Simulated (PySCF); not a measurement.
# CISD/STO-3G run of CH3F (fluoromethane)

What is the energy change on altering one bond length of CH3F (fluoromethane) at CISD/STO-3G? Input form: a Python script.

The calculation is run with PySCF 2.14.0.

8 further runs of the same task are left out: 8 set aside as unsound or not needed.

### 1 The system as given

CH3F: 5 atoms, total charge 0, spin state singlet. SMILES: `CF`. Geometry: relaxed at PBE0-D4/def2-TZVP.

Bond lengths: C1–F2 1.376 Å, C1–H3 1.092 Å, C1–H4 1.092 Å, C1–H5 1.092 Å. Angles: F2–C1–H3 109.1°, F2–C1–H4 109.1°, F2–C1–H5 109.1°, H3–C1–H4 109.9°, H3–C1–H5 109.9°, H4–C1–H5 109.9°.

### 2 The energy at CISD/STO-3G

Input file run.py:

```python
from pyscf import gto, ci

mol = gto.M(
    atom='''
C     -0.095809     0.062172     0.014740
F      2.067549    -1.342650    -0.318608
H     -1.736091    -1.184669    -0.109604
H     -0.198043     1.504222    -1.458869
H     -0.037417     0.960926     1.872152
''',
    spin=0,
    basis='sto-3g',
    unit='bohr',
    max_memory=1860,
    verbose=4,
)

mf = mol.RHF()
mf.conv_tol = 1e-10
mf.kernel()
if not mf.converged:
    mf = mf.newton().run(mf.mo_coeff, mf.mo_occ)

cisd = ci.CISD(mf, frozen=2)
cisd.kernel()
etot = cisd.e_tot
print('E(%s) = %.9f' % ('CISD', etot))
```

Run with:

```bash
$ OMP_NUM_THREADS=1 python run.py
```

The log of the run:

```text
PySCF version 2.14.0

[INPUT] num. atoms = 5
[INPUT] num. electrons = 18
[INPUT] charge = 0
[INPUT] spin (= nelec alpha-beta = 2S) = 0
[INPUT] symmetry False subgroup None
[INPUT] Mole.unit = bohr
[INPUT] Symbol           X                Y                Z      unit          X                Y                Z       unit  Magmom
[INPUT]  1 C     -0.050699939401   0.032900005557   0.007800072089 AA   -0.095809000000   0.062172000000   0.014740000000 Bohr   0.0
[INPUT]  2 F      1.094099813260  -0.710499782242  -0.168600092817 AA    2.067549000000  -1.342650000000  -0.318608000000 Bohr   0.0
[INPUT]  3 H     -0.918699793283  -0.626899837283  -0.057999939026 AA   -1.736091000000  -1.184669000000  -0.109604000000 Bohr   0.0
[INPUT]  4 H     -0.104799842382   0.796000002565  -0.772000228518 AA   -0.198043000000   1.504222000000  -1.458869000000 Bohr   0.0
[INPUT]  5 H     -0.019800223701   0.508500140581   0.990700173778 AA   -0.037417000000   0.960926000000   1.872152000000 Bohr   0.0

nuclear repulsion = 37.4512548728416
number of shells = 9
number of NR pGTOs = 39
number of NR cGTOs = 13
basis = sto-3g
ecp = {}

******** <class 'pyscf.scf.hf.RHF'> ********
method = RHF
initial guess = minao
damping factor = 0
level_shift factor = 0
DIIS = <class 'pyscf.scf.diis.CDIIS'>
diis_start_cycle = 1
diis_space = 8
diis_damp = 0
SCF conv_tol = 1e-10
SCF conv_tol_grad = None
SCF max_cycles = 50
direct_scf = True
direct_scf_tol = 1e-13
Set gradient conv threshold to 1e-05
Initial guess from minao.
init E= -137.096375509719
  HOMO = -0.37595218981653  LUMO = 0.375863923642421  gap/eV = 20.45796
cycle= 1 E= -137.106824300759  delta_E= -0.0104  |g|= 0.37  |ddm|= 2.34
  HOMO = -0.317819227257378  LUMO = 0.57534745824563  gap/eV = 24.30430
cycle= 2 E= -137.165442840087  delta_E= -0.0586  |g|= 0.0882  |ddm|= 0.621
  HOMO = -0.401984951835347  LUMO = 0.606276203174939  gap/eV = 27.43618
cycle= 3 E= -137.168114594284  delta_E= -0.00267  |g|= 0.022  |ddm|= 0.12
  HOMO = -0.417008667253942  LUMO = 0.596982883622861  gap/eV = 27.59212
cycle= 4 E= -137.168410227412  delta_E= -0.000296  |g|= 0.0032  |ddm|= 0.0513
  HOMO = -0.416002498685373  LUMO = 0.598297625148366  gap/eV = 27.60051
cycle= 5 E= -137.168416335396  delta_E= -6.11e-06  |g|= 0.000335  |ddm|= 0.00833
  HOMO = -0.416180411943118  LUMO = 0.598284130150889  gap/eV = 27.60499
cycle= 6 E= -137.168416390117  delta_E= -5.47e-08  |g|= 1.52e-05  |ddm|= 0.000683
  HOMO = -0.416187269857094  LUMO = 0.598258404446896  gap/eV = 27.60447
cycle= 7 E= -137.168416390217  delta_E= -1e-10  |g|= 1.52e-06  |ddm|= 2.8e-05
  HOMO = -0.416187932734958  LUMO = 0.598259838544442  gap/eV = 27.60453
cycle= 8 E= -137.168416390218  delta_E= -6.25e-13  |g|= 6.56e-08  |ddm|= 2.56e-06
  HOMO = -0.416187838458473  LUMO = 0.598259667683885  gap/eV = 27.60452
Extra cycle  E= -137.168416390218  delta_E= -1.99e-13  |g|= 1.28e-08  |ddm|= 8.88e-08
converged SCF energy = -137.168416390218

******** <class 'pyscf.ci.cisd.RCISD'> ********
CISD nocc = 7, nmo = 11
frozen orbitals 2
max_cycle = 50
direct = 0
conv_tol = 1e-09
max_cycle = 50
max_space = 12
lindep = 0
nroots = 1
Init t2, MP2 energy = -0.0677924907074693
RCISD converged
E(RCISD) = -137.2586685292223  E_corr = -0.0902521390044862
E(CISD) = -137.258668529
```

Wall time 0.68 s (1 thread of Intel Xeon Platinum 8488C (Sapphire Rapids), shared host); peak memory 0.12 GiB.

### 3 The distorted shape

Input file run.py:

```python
from pyscf import gto, ci

system = gto.M(
    atom='''
C      0.724287     0.685559     0.076908
F      2.887645    -0.719264    -0.256440
H     -1.736091    -1.184669    -0.109604
H      0.622052     2.127609    -1.396700
H      0.782679     1.584312     1.934320
''',
    basis='sto-3g',
    verbose=3,
    max_memory=1860,
    unit='bohr',
)

myscf = system.RHF()
myscf.conv_tol = 1e-10
myscf.kernel()
if not myscf.converged:
    myscf = myscf.newton().run(myscf.mo_coeff, myscf.mo_occ)

cisd = ci.CISD(myscf, frozen=2)
cisd.kernel()
etot = cisd.e_tot
print(f'total energy: {etot:.8f} hartree')
```

Run with:

```bash
$ OMP_NUM_THREADS=1 python run.py
```

The log of the run:

```text
converged SCF energy = -137.051129923364
E(RCISD) = -137.1733938470076  E_corr = -0.1222639236432572
total energy: -137.17339385 hartree
```

It took 0.85 s on 1 thread of Intel Xeon Platinum 8488C (Sapphire Rapids), shared host; peak memory 0.12 GiB.

### 4 Results

At CISD/STO-3G, 2 core orbitals frozen:

```
                                                         quantity          value
                                        first shape: total energy  -137.25867 Eh
                first shape: dipole moment (Hartree–Fock density)         1.15 D
                 first shape: HOMO energy (Hartree–Fock orbitals)      -11.33 eV
                 first shape: LUMO energy (Hartree–Fock orbitals)       16.28 eV
               first shape: HOMO–LUMO gap (Hartree–Fock orbitals)       27.60 eV
         first shape: correlation energy (2 core orbitals frozen)      -90.3 mEh
                                    distorted shape: total energy  -137.17339 Eh
            distorted shape: dipole moment (Hartree–Fock density)         1.02 D
             distorted shape: HOMO energy (Hartree–Fock orbitals)       -9.50 eV
             distorted shape: LUMO energy (Hartree–Fock orbitals)        8.57 eV
           distorted shape: HOMO–LUMO gap (Hartree–Fock orbitals)       18.08 eV
     distorted shape: correlation energy (2 core orbitals frozen)     -122.3 mEh
energy change with the C1–H3 bond stretched from 1.092 to 1.638 Å       2.320 eV
```

What this shows: With the C1–H3 bond stretched from 1.092 to 1.638 Å the energy rises by 2.32 eV (54 kcal/mol). The first shape isn't relaxed at this level, so the change isn't measured from a minimum. The minimal basis adds a large error of its own.
